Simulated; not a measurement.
Born–Oppenheimer molecular dynamics of FH$_{5}$SSi (8 atoms, charge 0, multiplicity 1). It starts at the highest image of a converged band, a first-order saddle point between two minima.

The calculation used RKS PBE0/6-31G*.

| Property | Result |
| --- | --- |
| ensemble | NVE (velocity Verlet) |
| time step | 0.5 fs |
| steps asked | 200 |
| starting velocities drawn for | 100 K |
| seed | 5690 |

Frames 1 fs apart, positions in Å.

Velocities at 25 fs (Å/ps):

```
Si -0.30 0.57 -0.12
F -0.34 0.15 0.38
H -5.82 -6.55 0.73
H 4.01 -1.14 -5.13
H 6.42 0.37 -6.16
S 0.12 -0.14 -0.31
H -8.55 -4.35 4.62
H 14.77 -2.74 11.91
```

```xyz
8
Properties=species:S:1:pos:R:3 time_fs=25 energy_less_start_eV=0.041 T=47
Si -0.258 0.025 -0.136
F -0.173 0.084 1.812
H 1.142 -0.413 0.091
H -0.195 1.448 -0.563
H -0.685 -0.849 -1.279
S -2.478 0.039 0.665
H -2.721 -1.286 0.581
H -1.245 0.042 1.774
8
Properties=species:S:1:pos:R:3 time_fs=26 energy_less_start_eV=0.036 T=54
Si -0.259 0.026 -0.136
F -0.173 0.084 1.813
H 1.137 -0.420 0.091
H -0.191 1.446 -0.567
H -0.678 -0.849 -1.285
S -2.478 0.038 0.664
H -2.730 -1.290 0.585
H -1.231 0.040 1.789
8
Properties=species:S:1:pos:R:3 time_fs=27 energy_less_start_eV=0.028 T=64
Si -0.259 0.027 -0.137
F -0.173 0.084 1.813
H 1.133 -0.430 0.090
H -0.189 1.445 -0.571
H -0.670 -0.848 -1.290
S -2.478 0.038 0.664
H -2.737 -1.292 0.590
H -1.220 0.037 1.809
8
Properties=species:S:1:pos:R:3 time_fs=28 energy_less_start_eV=0.018 T=78
Si -0.259 0.027 -0.138
F -0.173 0.084 1.814
H 1.131 -0.440 0.090
H -0.188 1.443 -0.573
H -0.661 -0.846 -1.295
S -2.479 0.038 0.663
H -2.743 -1.291 0.594
H -1.211 0.036 1.834
8
Properties=species:S:1:pos:R:3 time_fs=29 energy_less_start_eV=0.006 T=92
Si -0.259 0.028 -0.139
F -0.173 0.085 1.815
H 1.131 -0.452 0.089
H -0.189 1.441 -0.574
H -0.651 -0.843 -1.299
S -2.479 0.038 0.663
H -2.748 -1.288 0.599
H -1.205 0.035 1.862
8
Properties=species:S:1:pos:R:3 time_fs=30 energy_less_start_eV=-0.003 T=104
Si -0.260 0.028 -0.140
F -0.172 0.085 1.817
H 1.131 -0.465 0.088
H -0.190 1.440 -0.573
H -0.641 -0.840 -1.303
S -2.479 0.037 0.662
H -2.753 -1.282 0.602
H -1.202 0.036 1.893
8
Properties=species:S:1:pos:R:3 time_fs=31 energy_less_start_eV=-0.007 T=109
Si -0.260 0.028 -0.142
F -0.172 0.085 1.819
H 1.131 -0.478 0.087
H -0.191 1.440 -0.572
H -0.632 -0.835 -1.307
S -2.480 0.037 0.662
H -2.756 -1.277 0.606
H -1.199 0.037 1.925
8
Properties=species:S:1:pos:R:3 time_fs=32 energy_less_start_eV=-0.006 T=107
Si -0.260 0.028 -0.144
F -0.171 0.086 1.821
H 1.131 -0.491 0.087
H -0.194 1.441 -0.569
H -0.623 -0.831 -1.311
S -2.480 0.037 0.661
H -2.759 -1.272 0.608
H -1.197 0.039 1.957
8
Properties=species:S:1:pos:R:3 time_fs=33 energy_less_start_eV=-0.002 T=102
Si -0.260 0.028 -0.146
F -0.170 0.086 1.824
H 1.129 -0.502 0.088
H -0.196 1.443 -0.564
H -0.615 -0.826 -1.317
S -2.481 0.036 0.660
H -2.761 -1.269 0.610
H -1.192 0.042 1.986
8
Properties=species:S:1:pos:R:3 time_fs=34 energy_less_start_eV=0.000 T=101
Si -0.261 0.028 -0.149
F -0.169 0.087 1.828
H 1.126 -0.513 0.089
H -0.199 1.446 -0.558
H -0.608 -0.821 -1.323
S -2.481 0.036 0.660
H -2.763 -1.269 0.611
H -1.184 0.046 2.012
8
Properties=species:S:1:pos:R:3 time_fs=35 energy_less_start_eV=-0.005 T=106
Si -0.261 0.028 -0.152
F -0.168 0.087 1.832
H 1.121 -0.522 0.091
H -0.202 1.450 -0.552
H -0.603 -0.816 -1.331
S -2.482 0.036 0.659
H -2.765 -1.271 0.611
H -1.171 0.051 2.034
8
Properties=species:S:1:pos:R:3 time_fs=36 energy_less_start_eV=-0.015 T=119
Si -0.261 0.027 -0.155
F -0.167 0.088 1.836
H 1.113 -0.529 0.094
H -0.204 1.455 -0.543
H -0.600 -0.811 -1.341
S -2.482 0.036 0.658
H -2.767 -1.276 0.610
H -1.155 0.058 2.051
```

Of the whole run (100 fs, mean temperature of the second half 1103 K): The conserved energy stayed within 0.034 meV per atom of its start (net change 0.0073 meV per atom), so the integration is sound. The kinetic energy rose, since the run started high on the potential surface and went downhill. It ends in pieces (FH + H4SSi), so much of that is their flight and rotation, not heat. A run of 0.1 ps of so small a system gives no equilibrium averages. The orbitals stay closed-shell, which can raise the energy where a bond breaks towards radicals; this wasn't checked here.

Time of the run: 9.2 min on 1 thread of AMD EPYC 7R43 64-Core Processor (Zen 3), with other jobs on the host, peak memory 0.13 GiB.
